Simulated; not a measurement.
`CC(C)(O)F` + `C=N` → `C=NC(C)(O)F` + CH₄  (substitution at a C–C bond)

Isolated molecules relaxed with PBE0-D4/def2-TZVP; ΔE leaves out vibrations. CCSD(T)/CBS adds triple-zeta CCSD(T) − MP2 to the extrapolated MP2 energy (def2 sets, frozen cores). This one scheme is used for every species. Functionals use def2-TZVPP. Each species was taken in one conformer, which may not be the lowest.

`CC(C)(O)F`:

```xyz
12

C    -1.071    0.633   -0.312
C     0.191   -0.202   -0.302
C     1.052   -0.011    0.919
O    -0.071   -1.554   -0.427
F     0.940    0.201   -1.415
H    -0.828    1.694   -0.244
H    -1.620    0.467   -1.242
H    -1.708    0.358    0.530
H     1.353    1.033    1.006
H     1.942   -0.635    0.830
H     0.503   -0.304    1.815
H    -0.683   -1.681   -1.159
```

`C=N`:

```xyz
5

C     0.275    0.166    0.222
N    -0.823   -0.433    0.058
H     0.956    0.459   -0.585
H     0.588    0.421    1.236
H    -0.997   -0.612   -0.932
```

`C=NC(C)(O)F`:

```xyz
12

C    -0.341    1.717    1.066
N    -0.183    0.469    1.077
C    -0.308   -0.264   -0.143
C     1.011   -0.911   -0.504
O    -1.332   -1.160    0.050
F    -0.660    0.556   -1.226
H    -0.234    2.257    2.005
H    -0.582    2.289    0.167
H     0.896   -1.492   -1.422
H     1.324   -1.566    0.308
H     1.772   -0.149   -0.666
H    -1.363   -1.747   -0.712
```

CH₄:

```xyz
5

C     0.000    0.000    0.000
H     0.976   -0.421    0.241
H    -0.754   -0.785    0.041
H     0.026    0.427   -1.002
H    -0.248    0.779    0.720
```

| level | ΔE (kJ/mol) |
| --- | --- |
| B97M-V | -9.6 |
| SCS-MP2/def2-TZVPP | -5.1 |

Task: What does CCSD(T)/CBS give? (Best estimate.)

Result: Computed: -3.1 kJ/mol. The listed levels differ from it by -6.5, -2.0 kJ/mol.

Largest T1 diagnostic among the species: 0.012.

Leaving LDA and LC-ωPBE aside and taking each functional with its dispersion term where it has one, the values, not all of them listed here, spread over 4.6 kJ/mol, from r2SCAN-D4 to ωB97M-V. LDA lies −7.4 kJ/mol from PBE without D4. At CCSD(T), def2-SVP lies −10.5 kJ/mol from the extrapolated value and def2-TZVPP −1.7 kJ/mol.

CCSD(T)/CBS has its own doubt, a few kJ/mol and more with outer-core shells, so smaller differences from it don't rank the levels.

Wall times of runs on species here (5 to 12 atoms): PBE0-D4/def2-TZVPP single point (4 runs), 0.25 to 2.7 s each; r2SCAN-D4/def2-TZVPP single point (4 runs), 0.6 to 4.9 s each; CCSD(T)/def2-SVP single point (4 runs), 0.2 to 6.5 s each; wB97M-V/def2-TZVPP single point (4 runs), 0.9 to 11 s each; PBE0-D4/def2-TZVP relaxation (4 runs), 0.85 to 49 s each; CCSD(T)/def2-TZVPP single point (4 runs), 0.55 s to 3.3 min each. They ran on 2 to 4 threads of Arm Neoverse V1 (where recorded). Some hosts were shared, so the times are rough. The program was a development build.
